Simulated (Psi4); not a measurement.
# TDHF/def2-TZVP (save jk yes, sweep point 8) run of HNO2 (nitrous acid)

Aim: the vertical excitations of HNO2 (nitrous acid). 

The calculation is run with Psi4 1.11.

4 further runs of the same task are left out: 4 set aside as unsound or not needed.

## 1. Starting point

HNO2 has 4 atoms, charge 0, and is taken as a singlet. SMILES: `O=NO`. Geometry: relaxed at PBE0-D4/def2-TZVP.

Bond lengths: O1–N2 1.162 Å, N2–O3 1.397 Å, O3–H4 0.967 Å. Angles: O1–N2–O3 111.2°, N2–O3–H4 102.9°.

## 2. The vertical excitations at TDHF/def2-TZVP (save jk yes, sweep point 8)

job.in reads:

```
memory 1600 mb

molecule {
  0 1
  O      0.413650     0.047230     1.437260
  N      0.320150    -0.419400     0.377370
  O     -0.362650     0.434660    -0.492650
  H     -0.371140    -0.062490    -1.321980
  units angstrom
  symmetry c1
}

set basis def2-TZVP
set reference rhf
set puream true
set scf_type pk
set save_jk true

from psi4.driver.procrouting.response.scf_response import tdscf_excitations
energy_value, wavefunction = energy('scf', return_wfn=True)
states = tdscf_excitations(wavefunction, states=4, tda=False)
```

Run with:

```console
$ psi4 -n 1 job.in job.out
```

job.out:

```text
[...]
  Running in c1 symmetry.
[...]
  Nuclear repulsion =   70.553867106049779
[...]
  Multiplicity = 1
[...]
  Nalpha       = 12
  Nbeta        = 12
[...]
    Number of basis functions: 99
[...]
   @RHF iter   1:  -204.64049786141217   -6.63824e-01   4.90289e-03 DIIS/ADIIS
[...]
   @RHF iter  10:  -204.73275180418224   -1.33286e-08   3.33435e-07 DIIS
[...]
    Orbital Energies [Eh]
    ---------------------
    Doubly Occupied:
       1A    -20.654117     2A    -20.638657     3A    -15.788624
       4A     -1.614105     5A     -1.410183     6A     -0.944399
       7A     -0.791970     8A     -0.732893     9A     -0.689542
      10A     -0.623014    11A     -0.528165    12A     -0.456685
[...]
  @RHF Final Energy:  -204.73275180418224
   => Energetics <=
    Nuclear Repulsion Energy =             70.5538671060497791
    One-Electron Energy =                -420.8285632418586601
    Two-Electron Energy =                 145.5419443316266381
    Total Energy =                       -204.7327518041822429
[...]
 Multipole Moments:
 ------------------------------------------------------------------------------------
     Multipole            Electronic (a.u.)      Nuclear  (a.u.)        Total (a.u.)
 ------------------------------------------------------------------------------------
 L = 1.  Multiply by 2.5417464519 to convert [e a0] to [Debye]
 Dipole X            :          0.3840471           -0.4475488           -0.0635017
 Dipole Y            :         -0.3088346           -0.0906441           -0.3994787
 Dipole Z            :          0.7658717           -1.6187798           -0.8529081
 Magnitude           :                                                    0.9439640
[...]
**********                               WARNING                                **********
**********       The names of excited state variables changed between 1.5       **********
[...]
**********                               WARNING                                **********
**********  Length-gauge rotatory strengths are **NOT** gauge-origin invariant  **********
[...]
                                    Excitation Energy         Total Energy        Oscillator Strength             Rotatory Strength
[...]
Excited State    1 (1 A):   0.12529 au   363.67 nm f = 0.0016
[...]
Excited State    2 (1 A):   0.30275 au   150.50 nm f = 0.0005
[...]
Excited State    3 (1 A):   0.31170 au   146.18 nm f = 0.0817
[...]
Excited State    4 (1 A):   0.36690 au   124.19 nm f = 0.0500
[...]
**********                               WARNING                                **********
**********       The names of excited state variables changed between 1.5       **********
[...]
```

Run time: 18 s. Hardware: 1 thread of Intel Xeon at 2.70GHz, shared host; peak memory 0.39 GiB.

The roots found:

| excited state | energy (eV) | strength | label |
| --- | --- | --- | --- |
| 1 | 3.409 | 0.0016 | A 1 |
| 2 | 8.238 | 0.0005 | A 1 |
| 3 | 8.482 | 0.0817 | A 1 |
| 4 | 9.984 | 0.0500 | A 1 |

## 3. Summary of results

Level: TDHF/def2-TZVP (save jk yes, sweep point 8).

```
                             quantity          value
    ground-state or mean-field energy  -204.73275 Eh
 dipole moment (Hartree–Fock density)         2.40 D
  HOMO energy (Hartree–Fock orbitals)      -12.43 eV
  LUMO energy (Hartree–Fock orbitals)        2.73 eV
HOMO–LUMO gap (Hartree–Fock orbitals)       15.16 eV
             lowest excitation energy        3.41 eV
```

The brightest of the 4 transitions from the ground state lies at 8.48 eV (146 nm, f = 0.082); the lowest, at 3.41 eV, has f = 0.002.
